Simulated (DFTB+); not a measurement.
**DFTB2 run of C2H3O2S+ (SMILES CS(=O)C#[O+])**

What is the energy change on altering one bond length of C2H3O2S+ at DFTB2? 

The calculation is run with DFTB+ 25.1.

4 further runs of the same task are left out: 4 set aside as unsound or not needed.

## Step 1: The system as given

C2H3O2S+ has 8 atoms, charge +1, and is taken as a singlet. As SMILES, `CS(=O)C#[O+]`. The shape is that of a GFN2-xTB optimisation.

Bond lengths: C1–S2 1.809 Å, S2–O3 1.427 Å, S2–C4 2.032 Å, C4–O5 1.113 Å, C1–H6 1.086 Å, C1–H7 1.087 Å, C1–H8 1.091 Å. Angles: C1–S2–O3 107.4°, C1–S2–C4 92.5°, O3–S2–C4 92.7°, S2–C4–O5 147.2°, S2–C1–H6 110.5°, S2–C1–H7 112.2°, S2–C1–H8 106.3°, H6–C1–H7 111.3°, H6–C1–H8 108.3°, H7–C1–H8 108.0°.

## Step 2: Energy and forces at DFTB2

start.gen reads:

```
8 C
C S O H
   1  1     -0.696060     -0.369310      0.760390
   2  2     -0.022100      1.122190     -0.009120
   3  3      1.322010      1.267010      0.446190
   4  1      0.549010      0.109870     -1.675610
   5  3      1.381650     -0.178210     -2.355810
   6  4     -1.541950     -0.742470      0.191410
   7  4      0.059710     -1.138280      0.895350
   8  4     -1.052280     -0.070780      1.747190
```

dftb_in.hsd reads:

```
Geometry = GenFormat {
  <<< "start.gen"
}
Hamiltonian = DFTB {
  SCC = Yes
  SlaterKosterFiles = Type2FileNames {
    Prefix = "slakos/"
    Separator = ""
    Suffix = ".spl"
    LowerCaseTypeName = Yes
  }
  MaxAngularMomentum = {
    C = "p"
    S = "d"
    O = "p"
    H = "s"
  }
  Charge = 1
  SCCTolerance = 1e-08
  MaxSCCIterations = 300
  Filling = Fermi {
    Temperature [K] = 300
  }
  SpinPolarisation = Colinear {
    UnpairedElectrons = 0
  }
  SpinConstants = {
    ShellResolvedSpin = No
    C = -0.023
    S = -0.016
    O = -0.028
    H = -0.072
  }
}
Analysis = {
  PrintForces = Yes
}
Options = {
  WriteResultsTag = Yes
}
InputVersion = 25.1
```

Launch:

```bash
$ dftb+ > output.log
```

Output:

```text
|  DFTB+ development version (commit: a23bfb2)

Reading input file 'dftb_in.hsd'
Parser version: 14

--------------------------------------------------------------------------------
Reading SK-files:
./slakos/cc.spl
./slakos/cs.spl
./slakos/co.spl
./slakos/ch.spl
./slakos/ss.spl
./slakos/so.spl
./slakos/sh.spl
./slakos/oo.spl
./slakos/oh.spl
./slakos/hh.spl
Done.

Processed input in HSD format written to 'dftb_pin.hsd'

Starting initialization...
--------------------------------------------------------------------------------
WARNING!
-> Dipole printed for a charged system : origin dependent quantity
OpenMP threads:              1
Chosen random seed:          159503643
Current stacksize:           unlimited
Mode:                        Static calculation
Self consistent charges:     Yes
SCC-tolerance:                 0.100000E-07
Max. scc iterations:                    300
Shell resolved Hubbard:      No
Spin polarisation:           Yes
Nr. of up electrons:            14.000000
Nr. of down electrons:          14.000000
Periodic boundaries:         No
Electronic solver:           Relatively robust
Mixer:                       Broyden mixer
Mixing parameter:                  0.200000
Nr. of chrg. vec. in memory:            300
Max. SCC-cycles:                        300
Electronic temperature:              0.950045E-03 H      0.258520E-01 eV
Initial charges:             Set automatically (system chrg:   0.100E+01)
Included shells:             C:  s, p
                             S:  s, p, d
                             O:  s, p
                             H:  s
Spin coupling constants:     C   1(s)-1(s):  -0.230000E-01
                             C   1(s)-2(p):  -0.230000E-01
                             C   2(p)-1(s):  -0.230000E-01
                             C   2(p)-2(p):  -0.230000E-01
                             S   1(s)-1(s):  -0.160000E-01
                             S   1(s)-2(p):  -0.160000E-01
                             S   1(s)-3(d):  -0.160000E-01
                             S   2(p)-1(s):  -0.160000E-01
                             S   2(p)-2(p):  -0.160000E-01
                             S   2(p)-3(d):  -0.160000E-01
                             S   3(d)-1(s):  -0.160000E-01
                             S   3(d)-2(p):  -0.160000E-01
                             S   3(d)-3(d):  -0.160000E-01
                             O   1(s)-1(s):  -0.280000E-01
                             O   1(s)-2(p):  -0.280000E-01
                             O   2(p)-1(s):  -0.280000E-01
                             O   2(p)-2(p):  -0.280000E-01
                             H   1(s)-1(s):  -0.720000E-01
Extra options:
                             Mulliken analysis
                             Force calculation
Force type                   original

--------------------------------------------------------------------------------

***  Geometry step: 0

 iSCC Total electronic   Diff electronic      SCC error
    1   -0.13777904E+02    0.00000000E+00    0.53472439E+00
    2   -0.13572408E+02   -0.13777904E+02    0.68389656E+00
    3   -0.13808179E+02    0.20549626E+00    0.18767419E+00
    4   -0.13827789E+02   -0.23577136E+00    0.31810228E-01
    5   -0.13828133E+02   -0.19610150E-01    0.16406101E-01
    6   -0.13828270E+02   -0.34408955E-03    0.34633448E-02
    7   -0.13828278E+02   -0.13651456E-03    0.10070357E-02
    8   -0.13828277E+02   -0.80776052E-05    0.14094090E-02
    9   -0.13828278E+02    0.56030198E-06    0.26017936E-03
   10   -0.13828278E+02   -0.77166847E-06    0.17090345E-04
   11   -0.13828278E+02   -0.15939461E-07    0.10933087E-03
   12   -0.13828278E+02    0.47180109E-08    0.44367670E-05
   13   -0.13828278E+02   -0.49998565E-08    0.36005422E-06
   14   -0.13828278E+02   -0.88391516E-11    0.10481180E-06
   15   -0.13828278E+02   -0.46185278E-13    0.23940232E-08

Total Energy:                      -13.3342304469 H         -362.8429 eV
Extrapolated to 0K:                -13.3342304469 H         -362.8429 eV
Total Mermin free energy:          -13.3342304469 H         -362.8429 eV
Force related energy:              -13.3342304469 H         -362.8429 eV

--------------------------------------------------------------------------------
--------------------------------------------------------------------------------
SCC                                    +       0.02 ( 87.3%)       0.02 ( 90.5%)
--------------------------------------------------------------------------------
Missing                                +       0.00 ( 12.7%)       0.00 (  9.5%)
Total                                  =       0.02 (100.0%)       0.02 (100.0%)
--------------------------------------------------------------------------------
```

detailed.out:

```text
Fermi distribution function

Calculation with static geometry

********************************************************************************
 iSCC Total electronic   Diff electronic      SCC error
   15   -0.13828278E+02   -0.46185278E-13    0.23940232E-08
********************************************************************************

 Total charge:     1.00000000

 Atomic gross charges (e)
 Atom           Charge
    1      -0.22425062
    2       0.41417986
    3      -0.06525332
    4       0.29718654
    5       0.12894533
    6       0.13606295
    7       0.14723334
    8       0.16589592

Nr. of electrons (up):     14.00000000
Atom populations (up)
 Atom       Population
    1       2.11212531
    2       2.79291007
    3       3.03262666
    4       1.85140673
    5       2.93552733
    6       0.43196853
    7       0.42638333
    8       0.41705204

l-shell populations (up)
 Atom Sh.   l       Population
    1   1   0       0.65166311
    1   2   1       1.46046220
    2   1   0       0.83560948
    2   2   1       1.51636695
    2   3   2       0.44093364
    3   1   0       0.86923883
    3   2   1       2.16338783
    4   1   0       0.68884102
    4   2   1       1.16256571
    5   1   0       0.85782962
    5   2   1       2.07769771
    6   1   0       0.43196853
    7   1   0       0.42638333
    8   1   0       0.41705204

[... 91 lines left out ...]
Spin  up
Fermi level:                        -0.4533431663 H          -12.3361 eV
Band energy:                       -10.4468515208 H         -284.2733 eV
TS:                                  0.0000000000 H            0.0000 eV
Band free energy (E-TS):           -10.4468515208 H         -284.2733 eV
Extrapolated E(0K):                -10.4468515208 H         -284.2733 eV
Input / Output electrons (up):     14.0000000000     14.0000000000

Spin  down
Fermi level:                        -0.4533431663 H          -12.3361 eV
Band energy:                       -10.4468515208 H         -284.2733 eV
TS:                                  0.0000000000 H            0.0000 eV
Band free energy (E-TS):           -10.4468515208 H         -284.2733 eV
Extrapolated E(0K):                -10.4468515208 H         -284.2733 eV
Input / Output electrons (down):     14.0000000000     14.0000000000

Energy H0:                         -13.9600415346 H         -379.8721 eV
Energy SCC:                          0.1317634151 H            3.5855 eV
Energy SPIN:                         0.0000000000 H            0.0000 eV
Total Electronic energy:           -13.8282781195 H         -376.2866 eV
Repulsive energy:                    0.4940476726 H           13.4437 eV
Total energy:                      -13.3342304469 H         -362.8429 eV
Extrapolated to 0:                 -13.3342304469 H         -362.8429 eV
Total Mermin free energy:          -13.3342304469 H         -362.8429 eV
Force related energy:              -13.3342304469 H         -362.8429 eV

Non-constrained calculation

SCC converged

Total Forces
    1     -0.006674646644      0.013617248706     -0.003951110421
    2     -0.022397150116     -0.021075343534     -0.008406107430
    3      0.037417071618      0.019711150010      0.021367609900
[... 4 lines of this table left out ...]
    8     -0.003919891966      0.000149375038      0.006847431131

Maximal derivative component:        0.374171E-01 au

Warning: dipole moment is not defined absolutely!
Dipole moment:    0.04990530    0.36706959   -1.05338843 au
Dipole moment:    0.12684662    0.93299791   -2.67744655 Debye
```

Wall time 0.12 s (1 thread of Intel Xeon Platinum 8259CL at 2.50GHz (Skylake/Cascade Lake), shared host).

## Step 3: The distorted shape

input.xyz reads:

```xyz
8

C     -1.362136    -0.138858     1.304521
S     -0.688176     1.352642     0.535011
O      0.655934     1.497462     0.990321
C     -0.117066     0.340322    -1.131479
O      1.381650    -0.178210    -2.355810
H     -2.208026    -0.512018     0.735541
H     -0.606366    -0.907828     1.439481
H     -1.718356     0.159672     2.291321
```

dftb_in.hsd reads:

```
Geometry = xyzFormat {
  <<< "input.xyz"
}
Hamiltonian = DFTB {
  SCC = Yes
  SlaterKosterFiles = Type2FileNames {
    Prefix = "slakos/"
    Separator = ""
    Suffix = ".spl"
    LowerCaseTypeName = Yes
  }
  MaxAngularMomentum {
    C = "p"
    S = "d"
    O = "p"
    H = "s"
  }
  Charge = 1
  SCCTolerance = 1e-08
  MaxSCCIterations = 300
  Filling = Fermi {
    Temperature [Kelvin] = 300
  }
  SpinPolarisation = Colinear {
    UnpairedElectrons = 0
  }
  SpinConstants {
    ShellResolvedSpin = No
    C = -0.023
    S = -0.016
    O = -0.028
    H = -0.072
  }
}
Analysis {
  PrintForces = Yes
}
Options {
  WriteResultsTag = Yes
}
ParserOptions {
  ParserVersion = 14
}
```

Launch:

```bash
$ dftb+ > run.log
```

Output:

```text
|  DFTB+ development version (commit: a23bfb2)

Reading input file 'dftb_in.hsd'
Parser version: 14

--------------------------------------------------------------------------------
Reading SK-files:
./slakos/cc.spl
./slakos/cs.spl
./slakos/co.spl
./slakos/ch.spl
./slakos/ss.spl
./slakos/so.spl
./slakos/sh.spl
./slakos/oo.spl
./slakos/oh.spl
./slakos/hh.spl
Done.

Processed input in HSD format written to 'dftb_pin.hsd'

Starting initialization...
--------------------------------------------------------------------------------
WARNING!
-> Dipole printed for a charged system : origin dependent quantity
OpenMP threads:              1
Chosen random seed:          159503796
Current stacksize:           unlimited
Mode:                        Static calculation
Self consistent charges:     Yes
SCC-tolerance:                 0.100000E-07
Max. scc iterations:                    300
Shell resolved Hubbard:      No
Spin polarisation:           Yes
Nr. of up electrons:            14.000000
Nr. of down electrons:          14.000000
Periodic boundaries:         No
Electronic solver:           Relatively robust
Mixer:                       Broyden mixer
Mixing parameter:                  0.200000
Nr. of chrg. vec. in memory:            300
Max. SCC-cycles:                        300
Electronic temperature:              0.950045E-03 H      0.258520E-01 eV
[... 1 set-up line as earlier in the session ...]
Included shells:             C:  s, p
                             S:  s, p, d
                             O:  s, p
                             H:  s
Spin coupling constants:     C   1(s)-1(s):  -0.230000E-01
                             C   1(s)-2(p):  -0.230000E-01
                             C   2(p)-1(s):  -0.230000E-01
                             C   2(p)-2(p):  -0.230000E-01
                             S   1(s)-1(s):  -0.160000E-01
                             S   1(s)-2(p):  -0.160000E-01
                             S   1(s)-3(d):  -0.160000E-01
                             S   2(p)-1(s):  -0.160000E-01
                             S   2(p)-2(p):  -0.160000E-01
                             S   2(p)-3(d):  -0.160000E-01
                             S   3(d)-1(s):  -0.160000E-01
                             S   3(d)-2(p):  -0.160000E-01
                             S   3(d)-3(d):  -0.160000E-01
                             O   1(s)-1(s):  -0.280000E-01
                             O   1(s)-2(p):  -0.280000E-01
                             O   2(p)-1(s):  -0.280000E-01
                             O   2(p)-2(p):  -0.280000E-01
                             H   1(s)-1(s):  -0.720000E-01
Extra options:
                             Mulliken analysis
                             Force calculation
Force type                   original

--------------------------------------------------------------------------------

***  Geometry step: 0

 iSCC Total electronic   Diff electronic      SCC error
    1   -0.12687372E+02    0.00000000E+00    0.76490947E+00
    2   -0.81455769E+01   -0.12687372E+02    0.26851553E+01
    3   -0.10254717E+02    0.45417951E+01    0.19116880E+01
    4   -0.12074615E+02   -0.21091401E+01    0.17964554E+01
    5   -0.12292086E+02   -0.18198985E+01    0.12456388E+01
    6   -0.12268076E+02   -0.21747048E+00    0.12877430E+01
    7   -0.10153961E+02    0.24009864E-01    0.19561544E+01
    8   -0.13031473E+02    0.21141155E+01    0.48124861E+00
    9   -0.12981833E+02   -0.28775123E+01    0.53969455E+00
   10   -0.13220853E+02    0.49640018E-01    0.47478786E-01
   11   -0.11091718E+02   -0.23902002E+00    0.15807327E+01
   12   -0.13126225E+02    0.21291352E+01    0.33781536E+00
   13   -0.13200093E+02   -0.20345072E+01    0.15945784E+00
   14   -0.13192440E+02   -0.73868155E-01    0.18714399E+00
   15   -0.13218734E+02    0.76531668E-02    0.64470313E-01
   16   -0.13203403E+02   -0.26294403E-01    0.14840353E+00
   17   -0.13219265E+02    0.15331406E-01    0.58947931E-01
   18   -0.13219499E+02   -0.15862254E-01    0.56419277E-01
   19   -0.13221569E+02   -0.23432946E-03    0.27444021E-01
   20   -0.13221996E+02   -0.20694538E-02    0.15815313E-01
   21   -0.13222111E+02   -0.42687797E-03    0.10675181E-01
   22   -0.13222175E+02   -0.11564467E-03    0.63088324E-02
   23   -0.13222204E+02   -0.63274955E-04    0.24421330E-02
   24   -0.13222207E+02   -0.28963887E-04    0.12443859E-02
   25   -0.13222209E+02   -0.37937251E-05    0.19907199E-03
   26   -0.13222209E+02   -0.12947262E-05    0.19507044E-04
   27   -0.13222209E+02   -0.33195320E-07    0.23470559E-04
   28   -0.13222209E+02    0.15073809E-09    0.69813361E-05
   29   -0.13222209E+02   -0.41594639E-09    0.86562777E-05
   30   -0.13222209E+02    0.24245495E-10    0.37589448E-05
   31   -0.13222209E+02   -0.50901505E-10    0.71136057E-06
   32   -0.13222209E+02   -0.10963674E-10    0.35367884E-07
   33   -0.13222209E+02   -0.53468341E-12    0.12645101E-07
   34   -0.13222209E+02    0.17763568E-14    0.58539860E-07
   35   -0.13222209E+02    0.00000000E+00    0.28810086E-07
   36   -0.13222209E+02    0.00000000E+00    0.11622987E-07
   37   -0.13222209E+02    0.53290705E-14    0.56334049E-10

Total Energy:                      -12.9816129167 H         -353.2477 eV
Extrapolated to 0K:                -12.9816129176 H         -353.2477 eV
Total Mermin free energy:          -12.9816129184 H         -353.2477 eV
Force related energy:              -12.9816129184 H         -353.2477 eV

--------------------------------------------------------------------------------
--------------------------------------------------------------------------------
SCC                                    +       0.04 ( 94.2%)       0.04 ( 91.7%)
--------------------------------------------------------------------------------
Missing                                +       0.00 (  5.8%)       0.00 (  8.3%)
Total                                  =       0.05 (100.0%)       0.05 (100.0%)
--------------------------------------------------------------------------------
```

detailed.out:

```text
Fermi distribution function

Calculation with static geometry

********************************************************************************
 iSCC Total electronic   Diff electronic      SCC error
   37   -0.13222209E+02    0.53290705E-14    0.56334049E-10
********************************************************************************

 Total charge:     1.00000002

 Atomic gross charges (e)
 Atom           Charge
    1      -0.20387870
    2       0.40464389
    3      -0.03000575
    4       0.36169212
    5      -0.00509878
    6       0.14192337
    7       0.15388724
    8       0.17683663

Nr. of electrons (up):     13.99999999
Atom populations (up)
 Atom       Population
    1       2.10193935
    2       2.79767806
    3       3.01500288
    4       1.81915394
    5       3.00254939
    6       0.42903831
    7       0.42305638
    8       0.41158169

l-shell populations (up)
 Atom Sh.   l       Population
    1   1   0       0.65325135
    1   2   1       1.44868800
    2   1   0       0.83238535
    2   2   1       1.52948304
    2   3   2       0.43580967
    3   1   0       0.87050514
    3   2   1       2.14449774
    4   1   0       0.90664271
    4   2   1       0.91251123
    5   1   0       0.99409953
    5   2   1       2.00844986
    6   1   0       0.42903831
    7   1   0       0.42305638
    8   1   0       0.41158169

[... 91 lines left out ...]
Spin  up
Fermi level:                        -0.4893391053 H          -13.3156 eV
Band energy:                        -9.9511148028 H         -270.7836 eV
TS:                                  0.0000000009 H            0.0000 eV
Band free energy (E-TS):            -9.9511148037 H         -270.7836 eV
Extrapolated E(0K):                 -9.9511148033 H         -270.7836 eV
Input / Output electrons (up):     13.9999999892     13.9999999892

Spin  down
Fermi level:                        -0.4893391053 H          -13.3156 eV
Band energy:                        -9.9511148028 H         -270.7836 eV
TS:                                  0.0000000009 H            0.0000 eV
Band free energy (E-TS):            -9.9511148037 H         -270.7836 eV
Extrapolated E(0K):                 -9.9511148033 H         -270.7836 eV
Input / Output electrons (down):     13.9999999892     13.9999999892

Energy H0:                         -13.3546522608 H         -363.3986 eV
Energy SCC:                          0.1324435587 H            3.6040 eV
Energy SPIN:                         0.0000000000 H            0.0000 eV
Total Electronic energy:           -13.2222087021 H         -359.7946 eV
Repulsive energy:                    0.2405957854 H            6.5469 eV
Total energy:                      -12.9816129167 H         -353.2477 eV
Extrapolated to 0:                 -12.9816129176 H         -353.2477 eV
Total Mermin free energy:          -12.9816129184 H         -353.2477 eV
Force related energy:              -12.9816129184 H         -353.2477 eV

Non-constrained calculation

SCC converged

Total Forces
    1     -0.007779939449      0.009871404134     -0.005311772148
    2     -0.019586715978     -0.033841134041     -0.040510957289
    3      0.048384155293      0.020762981906      0.025345654422
[... 4 lines of this table left out ...]
    8     -0.004115594718      0.001212284096      0.008246766079

Maximal derivative component:        0.967469E-01 au

Warning: dipole moment is not defined absolutely!
Dipole moment:   -1.47469463    0.88927075    0.48126027 au
Dipole moment:   -3.74830016    2.26030098    1.22324168 Debye
```

Wall time 0.14 s (1 thread of Intel Xeon Platinum 8259CL at 2.50GHz (Skylake/Cascade Lake), shared host).

## Step 4: Outcome

At DFTB2:

| quantity | value |
| --- | --- |
| first shape: total energy | -13.33423 Eh |
| first shape: HOMO energy | -14.00 eV |
| first shape: LUMO energy | -10.68 eV |
| first shape: HOMO–LUMO gap | 3.32 eV |
| first shape: largest force on an atom | 2.437 eV/Å |
| distorted shape: total energy | -12.98161 Eh |
| distorted shape: HOMO energy | -13.78 eV |
| distorted shape: LUMO energy | -12.85 eV |
| distorted shape: HOMO–LUMO gap | 0.92 eV |
| distorted shape: largest force on an atom | 6.760 eV/Å |
| energy change with the C4–O5 bond stretched from 1.113 to 2.003 Å | 9.595 eV |

In words: With the C4–O5 bond stretched from 1.113 to 2.003 Å the energy rises by 9.60 eV (926 kJ/mol). The first shape isn't relaxed at this level, so the change isn't measured from a minimum. The largest force (first shape) is 2.44 eV/Å: the shape isn't a stationary point for this species at this level. Mulliken charges (first shape) run from -0.22 on C1 to +0.41 on S2.
